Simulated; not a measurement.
```xyz
8

O    -0.738   -1.112    0.387
C    -0.280    0.065   -0.081
O    -1.213    0.774   -0.730
C     0.960    0.509    0.094
F     1.804   -0.253    0.838
H    -0.005   -1.579    0.804
H    -1.894    0.163   -1.031
H     1.366    1.433   -0.281
```

Charge 0, multiplicity 1.

(1) List the r2SCAN/def2-TZVPP orbital energies in eV. (An estimate is asked.)

## Answers

(1) The calculation gave: Occupied: -666.52, -517.19, -517.03, -276.21, -274.50, -32.06, -29.55, -27.64, -19.69, -16.30, -15.17, -13.97, -12.64, -11.88, -10.86, -10.55, -10.08, -9.38, -8.64, -5.17. Lowest empty: 0.71, 0.84, 0.94, 2.65, 3.12, 4.33, 5.52, 6.11.
